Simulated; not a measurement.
Born–Oppenheimer molecular dynamics of CH4S + H2 (8 atoms, charge 0, multiplicity 1). It starts from a relaxed structure.

These are results of an electronic-structure code, RKS B3LYP/6-31G, not measurements.

```json
{
 "ensemble": "NVE (velocity Verlet)",
 "time step": "0.5 fs",
 "steps asked": "300",
 "starting velocities drawn for": "300 K",
 "masses": "H 2.014 u",
 "seed": "675337"
}
```

First frame:

```xyz
8
Properties=species:S:1:pos:R:3
C 0.111 0.314 -1.380
S 0.382 -1.155 -0.207
H -0.324 -0.028 -2.320
H 1.103 0.729 -1.563
H -0.521 1.065 -0.907
H -0.942 -1.532 -0.100
H 0.171 0.160 2.903
H 0.021 0.447 3.573
```

What does the run give?

The run went to its last step.

```yaml
steps_done: 300
time_covered: 150 fs
mean_temperature_over_the_second_half: 196 K
spread_of_the_potential_energy_over_the_second_half: 2.6 meV per atom
mean_potential_energy_of_the_second_half_above_the_start: 10.1 meV per atom
```

The conserved energy stayed within 0.11 meV per atom of its start (net change 0.051 meV per atom), so the integration is sound. A run of 0.15 ps of so small a system gives no equilibrium averages. Limits of this set-up: no polarisation functions.

What happens to the structure?

The same pairs are bonded in the first frame and the last. Pairs count as bonded within 1.25 times the sum of covalent radii (0.12 Å more for H–H). Another seed would give other details.

How do temperature and energy run in time?


```
time (fs)  T (K)  potential energy less start (eV)  conserved less start (meV/atom)
      0.0    300                             0.000                             0.00
      7.5    221                             0.061                             0.03
     15.0    232                             0.053                             0.02
     22.5    197                             0.080                             0.04
     30.0    247                             0.042                             0.04
     37.5    205                             0.074                             0.03
     45.0    205                             0.074                             0.05
     52.5    172                             0.100                             0.06
     60.0    212                             0.069                             0.07
     67.5    172                             0.100                             0.07
     75.0    207                             0.072                             0.04
     82.5    194                             0.083                             0.06
     90.0    229                             0.056                             0.03
     97.5    188                             0.087                             0.06
    105.0    210                             0.070                             0.02
    112.5    223                             0.060                             0.03
    120.0    254                             0.036                             0.01
    127.5    205                             0.074                             0.04
    135.0    187                             0.088                             0.05
    142.5    204                             0.074                             0.04
    150.0    226                             0.058                             0.05
```

The run took 6.2 min on 1 CPU thread of a shared host.
